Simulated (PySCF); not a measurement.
Input for PySCF:
```python
from pyscf import gto, scf, mp

mol = gto.Mole()
mol.atom = '''
    Cl    0.00000000    0.00000000    0.00000000
'''
mol.basis = '6-31g**'
mol.charge = 2
mol.spin = 1
mol.verbose = 3
mol.build()

mf = scf.UHF(mol)
mf.kernel()

pt = mp.MP2(mf)
pt.kernel()
print('E(MP2) = %.10f' % pt.e_tot)
```

### Question
What does this run give for the MP2 correlation energy, SCF-reference <S^2>, total energy, number of basis functions, SCF-reference HOMO energy?

### Answer

The MP2 correlation energy is -0.0809 Eh and the SCF-reference <S^2> is 0.757. The total energy is -458.134113 Ha, the number of basis functions comes out as 18 and the SCF-reference HOMO energy is -36.16 eV.

These values belong to the state on which the SCF converged, which isn't shown to be the lowest.
